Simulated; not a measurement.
Program: an electronic-structure code.

The input (input.yaml):

```yaml
crystal:
  periodic: [false, false, false]
  atoms:
    - { symbol: Si, position_ang: [0.615185, -0.034391, -0.247289] }
    - { symbol: H, position_ang: [0.937732, -0.044887, 1.202728] }
    - { symbol: H, position_ang: [1.853222, 0.197427, -1.033786] }
    - { symbol: H, position_ang: [-0.358964, 1.050747, -0.527182] }
    - { symbol: H, position_ang: [0.017939, -1.338678, -0.631729] }
    - { symbol: P, position_ang: [-3.238358, 0.220751, 1.494241] }
    - { symbol: H, position_ang: [-2.955095, -0.716561, 0.465938] }
    - { symbol: H, position_ang: [-3.762201, -0.772863, 2.363003] }
    - { symbol: H, position_ang: [-1.93386, 0.126354, 2.047373] }
basis:
  gaussian: { orbitals: "6-31G*" }
hamiltonian:
  xc: r2scanh
neb:
  order_check: false
  images: 7
  f_tol: 0.05
  max_iterations: 8
  final_atoms:
    - { symbol: Si, position_ang: [0.615185, -0.034391, -0.247289] }
    - { symbol: H, position_ang: [0.937732, -0.044887, 1.202728] }
    - { symbol: H, position_ang: [1.853222, 0.197427, -1.033786] }
    - { symbol: H, position_ang: [-0.358964, 1.050747, -0.527182] }
    - { symbol: H, position_ang: [0.017939, -1.338678, -0.631729] }
    - { symbol: P, position_ang: [-3.238358, 0.220751, 1.494241] }
    - { symbol: H, position_ang: [-2.955095, -0.716561, 0.465938] }
    - { symbol: H, position_ang: [-3.762201, -0.772863, 2.363003] }
    - { symbol: H, position_ang: [-1.93386, 0.126354, 2.047373] }
  initial_path: idpp
```

Run as:

```bash
$ dft run input.yaml --threads 1 --pin off --max-ram 2048MiB --backend cpu --events-out ev --progress --plain --runs-dir out
```

Q: What happens when this is run?

A: The program refused the input.

```
Error: invalid value for `neb.final_atoms`: is identical to crystal.atoms — the two endpoints must differ for a path to exist
```

Run time: the r2SCANh/6-31G* path search behind this (9 atoms in its input) lasted 0.02 s of wall time on one thread of Arm Neoverse V2. The host was shared with other jobs. The program was a development build.
